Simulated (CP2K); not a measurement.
# C3H4F2 (SMILES C/C(F)=C/F): revPBE-D3(BJ)/TZV2P-MOLOPT-PBE-GTH (core potential)

Aim: the energy change on altering one bond length of C3H4F2 at revPBE-D3(BJ)/TZV2P-MOLOPT-PBE-GTH (core potential), from 2 runs. 

Program for the calculation: CP2K 2026.2.

## Step 1: Starting point

C3H4F2: 9 atoms, total charge 0, spin state singlet. SMILES: `C/C(F)=C/F`. The shape is that of a PBE0-D4/def2-TZVP optimisation.

Bond lengths: C1–C2 1.478 Å, C2–F3 1.339 Å, C2–C4 1.324 Å, C4–F5 1.333 Å, C1–H6 1.093 Å, C1–H7 1.093 Å, C1–H8 1.090 Å, C4–H9 1.081 Å. Some angles: C1–C2–F3 114.4°, C1–C2–C4 126.0°, F3–C2–C4 119.7°, C2–C4–F5 122.3°, C2–C1–H6 110.5°, C2–C1–H7 110.5°, C2–C1–H8 110.6°, C2–C4–H9 123.1°, F5–C4–H9 114.6°, H6–C1–H7 107.8°.

## Step 2: A single-point energy at revPBE-D3(BJ)/TZV2P-MOLOPT-PBE-GTH (core potential)

File gas.inp:

```
&GLOBAL
   PROJECT gas
   RUN_TYPE ENERGY
   PRINT_LEVEL MEDIUM
&END GLOBAL

&FORCE_EVAL
   METHOD QS
   &DFT
      BASIS_SET_FILE_NAME BASIS_MOLOPT_UZH
      POTENTIAL_FILE_NAME POTENTIAL_UZH
      &QS
         METHOD GPW
         EPS_DEFAULT 1.0E-10
      &END QS
      &MGRID
         CUTOFF 400
         REL_CUTOFF 50
         NGRIDS 4
      &END MGRID
      &POISSON
         PERIODIC NONE
         POISSON_SOLVER MULTIPOLE
      &END POISSON
      &SCF
         SCF_GUESS ATOMIC
         EPS_SCF 1.0E-06
         MAX_SCF 40
         &OT
            MINIMIZER DIIS
            PRECONDITIONER FULL_SINGLE_INVERSE
         &END OT
         &OUTER_SCF
            EPS_SCF 1.0E-06
            MAX_SCF 5
         &END OUTER_SCF
      &END SCF
      &XC
         &XC_FUNCTIONAL
            &PBE
               PARAMETRIZATION REVPBE
            &END PBE
         &END XC_FUNCTIONAL
         &VDW_POTENTIAL
            POTENTIAL_TYPE PAIR_POTENTIAL
            &PAIR_POTENTIAL
               TYPE DFTD3(BJ)
               PARAMETER_FILE_NAME dftd3.dat
               REFERENCE_FUNCTIONAL revPBE
               R_CUTOFF 15
            &END PAIR_POTENTIAL
         &END VDW_POTENTIAL
      &END XC
      &PRINT
         &MOMENTS
            PERIODIC F
            REFERENCE COM
            MAX_MOMENT 1
         &END MOMENTS
         &MO_CUBES
            NLUMO 5
            NHOMO -1
            WRITE_CUBE F
         &END MO_CUBES
         &HIRSHFELD OFF
         &END HIRSHFELD
      &END PRINT
   &END DFT
   &SUBSYS
      &CELL
         ABC 10.3 9.5 9.8
         PERIODIC NONE
      &END CELL
      &COORD
         C      6.175150     4.246550     5.656000
         C      5.527950     5.087050     4.627200
         F      6.382850     5.747150     3.835100
         C      4.224250     5.225450     4.444100
         F      3.718550     6.006550     3.489000
         H      6.814850     3.493450     5.187900
         H      6.801750     4.857950     6.311000
         H      5.425850     3.739250     6.263600
         H      3.485150     4.719650     5.049900
      &END COORD
      &KIND C
         BASIS_SET TZV2P-MOLOPT-PBE-GTH-q4
         POTENTIAL GTH-PBE-q4
      &END KIND
      &KIND F
         BASIS_SET TZV2P-MOLOPT-PBE-GTH-q7
         POTENTIAL GTH-PBE-q7
      &END KIND
      &KIND H
         BASIS_SET TZV2P-MOLOPT-PBE-GTH-q1
         POTENTIAL GTH-PBE-q1
      &END KIND
   &END SUBSYS
&END FORCE_EVAL
```

The run is started by

```console
$ OMP_NUM_THREADS=1 cp2k.psmp -i gas.inp -o gas.out
```

What it wrote:

```text
CP2K| version string:                                       CP2K version 2026.2
[...]
 GLOBAL| Method name                                                        CP2K
[...]
 GLOBAL| Run type                                                         ENERGY
[...]
 DFT| Spin restricted Kohn-Sham (RKS) calculation                            RKS
 DFT| Multiplicity                                                             1
[...]
 DFT| Charge                                                                   0
[...]
 FUNCTIONAL| PBE:
[...]
 QS| Method:                                                                 GPW
[...]
 QS| Density cutoff [a.u.]:                                                200.0
[...]
 QS| Relative density cutoff [a.u.]:                                        25.0
[...]
                             - Atoms:                                          9
[...]
                             - Spherical basis functions:                    201
[...]
 Number of electrons:                                                         30
[...]
     1 OT DIIS     0.80E-01    1.5     0.11578779       -64.5013974514 -6.45E+01
[...]
     4 OT DIIS     0.80E-01    1.4     0.00000059       -67.9870162849 -7.67E-10
  *** SCF run converged in     4 steps ***
[...]
  Overlap energy of the core charge distribution:               0.00000246959950
  Self energy of the core charge distribution:               -174.32692102338524
  Core Hamiltonian energy:                                     50.94364610433466
  Hartree energy:                                              71.48959280665093
  Exchange-correlation energy:                                -16.07961135367539
  Dispersion energy:                                           -0.01372528843392
  Total energy:                                               -67.98701628490944
[...]
                     Mulliken Population Analysis
 #  Atom  Element  Kind  Atomic population                           Net charge
       1     C        1          3.911262                              0.088738
       2     C        1          3.558536                              0.441464
       3     F        2          7.333663                             -0.333663
       4     C        1          3.803763                              0.196237
       5     F        2          7.277242                             -0.277242
       6     H        3          1.024125                             -0.024125
       7     H        3          1.024119                             -0.024119
       8     H        3          1.050057                             -0.050057
       9     H        3          1.017232                             -0.017232
 # Total charge                             30.000000                  0.000000
[...]
  Dipole moment [Debye]
    X=  0.6402751E-01 Y= -0.1646351E+01 Z=  0.1998716E+01  Total=      2.5902580
[...]
 HOMO - LUMO gap [eV] :    5.497534
 ENERGY| Total FORCE_EVAL ( QS ) energy [hartree]            -67.987016284909444
[...]
```

Wall time 65 s (1 thread of AMD EPYC 7B13 (Zen 3), shared host); peak memory 0.81 GiB.

## Step 3: The distorted shape, same level

File gas.inp:

```
&GLOBAL
 PROJECT gas
 RUN_TYPE ENERGY
 PRINT_LEVEL MEDIUM
&END GLOBAL

&FORCE_EVAL
 METHOD QUICKSTEP
 &DFT
  BASIS_SET_FILE_NAME BASIS_MOLOPT_UZH
  POTENTIAL_FILE_NAME POTENTIAL_UZH
  &QS
   METHOD GPW
   EPS_DEFAULT 1.0E-10
  &END QS
  &MGRID
   CUTOFF 400
   REL_CUTOFF 50
   NGRIDS 4
  &END MGRID
  &POISSON
   PERIODIC NONE
   POISSON_SOLVER MULTIPOLE
  &END POISSON
  &SCF
   SCF_GUESS ATOMIC
   EPS_SCF 1.0E-06
   MAX_SCF 80
   ADDED_MOS 3
   &DIAGONALIZATION
    ALGORITHM STANDARD
   &END DIAGONALIZATION
   &MIXING
    METHOD BROYDEN_MIXING
    ALPHA 0.3
    NBUFFER 8
   &END MIXING
  &END SCF
  &XC
   &XC_FUNCTIONAL
    &PBE
     PARAMETRIZATION REVPBE
    &END PBE
   &END XC_FUNCTIONAL
   &VDW_POTENTIAL
    POTENTIAL_TYPE PAIR_POTENTIAL
    &PAIR_POTENTIAL
     TYPE DFTD3(BJ)
     PARAMETER_FILE_NAME dftd3.dat
     REFERENCE_FUNCTIONAL revPBE
     R_CUTOFF 15
    &END PAIR_POTENTIAL
   &END VDW_POTENTIAL
  &END XC
  &PRINT
   &MOMENTS
    PERIODIC F
    REFERENCE COM
    MAX_MOMENT 1
   &END MOMENTS
   &MO ON
    ENERGIES T
    OCCUPATION_NUMBERS T
    NDIGITS 6
    &EACH
     QS_SCF 0
    &END EACH
    ADD_LAST NUMERIC
   &END MO
   &HIRSHFELD OFF
   &END HIRSHFELD
  &END PRINT
 &END DFT
 &SUBSYS
  &CELL
   ABC 10.8 10.2 10.6
   PERIODIC NONE
  &END CELL
  &COORD
   C      1.283740    -1.210874     1.501808
   C      0.118800     0.302000    -0.350000
   F      0.973700     0.962100    -1.142100
   C     -1.184900     0.440400    -0.533100
   F     -1.690600     1.221500    -1.488200
   H      1.923440    -1.963974     1.033708
   H      1.910340    -0.599474     2.156808
   H      0.534440    -1.718174     2.109408
   H     -1.924000    -0.065400     0.072700
  &END COORD
  &TOPOLOGY
   &CENTER_COORDINATES
   &END CENTER_COORDINATES
  &END TOPOLOGY
  &KIND C
   BASIS_SET TZV2P-MOLOPT-PBE-GTH-q4
   POTENTIAL GTH-PBE-q4
  &END KIND
  &KIND F
   BASIS_SET TZV2P-MOLOPT-PBE-GTH-q7
   POTENTIAL GTH-PBE-q7
  &END KIND
  &KIND H
   BASIS_SET TZV2P-MOLOPT-PBE-GTH-q1
   POTENTIAL GTH-PBE-q1
  &END KIND
 &END SUBSYS
&END FORCE_EVAL
```

The run is started by

```console
$ OMP_NUM_THREADS=1 cp2k.psmp gas.inp > gas.out
```

What it wrote (excerpt; [...] marks lines left out):

```text
CP2K| version string:                                       CP2K version 2026.2
[...]
 GLOBAL| Method name                                                        CP2K
[...]
 GLOBAL| Run type                                                         ENERGY
[...]
 DFT| Spin restricted Kohn-Sham (RKS) calculation                            RKS
 DFT| Multiplicity                                                             1
[...]
 DFT| Charge                                                                   0
[...]
 FUNCTIONAL| PBE:
[...]
 QS| Method:                                                                 GPW
[...]
 QS| Density cutoff [a.u.]:                                                200.0
[...]
 QS| Relative density cutoff [a.u.]:                                        25.0
[...]
                             - Atoms:                                          9
[...]
                             - Spherical basis functions:                    201
[...]
 Number of electrons:                                                         30
[...]
     1 NoMix/Diag. 0.30E+00    1.7     0.67841057       -67.4821786199 -6.75E+01
[...]
    24 Broy./Diag. 0.30E+00    2.4     0.00000095       -67.8357175477  5.24E-07
  *** SCF run converged in    24 steps ***
[...]
  Overlap energy of the core charge distribution:               0.00000243831534
  Self energy of the core charge distribution:               -174.32692102338524
  Core Hamiltonian energy:                                     50.40849083217953
  Hartree energy:                                              71.95218552628594
  Exchange-correlation energy:                                -15.85838899146610
  Dispersion energy:                                           -0.01108632960536
  Total energy:                                               -67.83571754767590
[...]
                     Mulliken Population Analysis
 #  Atom  Element  Kind  Atomic population                           Net charge
       1     C        1          4.016143                             -0.016143
       2     C        1          3.762872                              0.237128
       3     F        2          7.247077                             -0.247077
[...]
  Dipole moment [Debye]
    X=  0.3357401E+00 Y= -0.1744516E+01 Z=  0.2123060E+01  Total=      2.7682919
 ENERGY| Total FORCE_EVAL ( QS ) energy [hartree]            -67.835717547675898
[...]
```

It took 58 s on 1 thread of AMD EPYC 7B13 (Zen 3), shared host; peak memory 1.6 GiB.

## Step 4: Results

Level: revPBE-D3(BJ)/TZV2P-MOLOPT-PBE-GTH (core potential).

```
                                                         quantity          value
                                        first shape: total energy   -67.98702 Eh
                                       first shape: dipole moment         2.59 D
                                         first shape: HOMO energy       -5.82 eV
                                         first shape: LUMO energy       -0.32 eV
                                       first shape: HOMO–LUMO gap        5.50 eV
                                   first shape: dispersion energy  -36.04 kJ/mol
                                    distorted shape: total energy   -67.83572 Eh
                                   distorted shape: dipole moment         2.77 D
                                     distorted shape: HOMO energy       -6.03 eV
                                     distorted shape: LUMO energy       -4.08 eV
                                   distorted shape: HOMO–LUMO gap        1.95 eV
                               distorted shape: dispersion energy  -29.11 kJ/mol
energy change with the C1–C2 bond stretched from 1.478 to 2.660 Å       4.117 eV
```

In words: One bond (distorted shape) is far stretched, which a spin-restricted single reference describes badly; a broken-symmetry solution may lie lower. With the C1–C2 bond stretched from 1.478 to 2.660 Å the energy rises by 4.12 eV (397 kJ/mol). The first shape isn't relaxed at this level, so the change isn't measured from a minimum. A restricted reference can't describe the breaking bond well at this length.
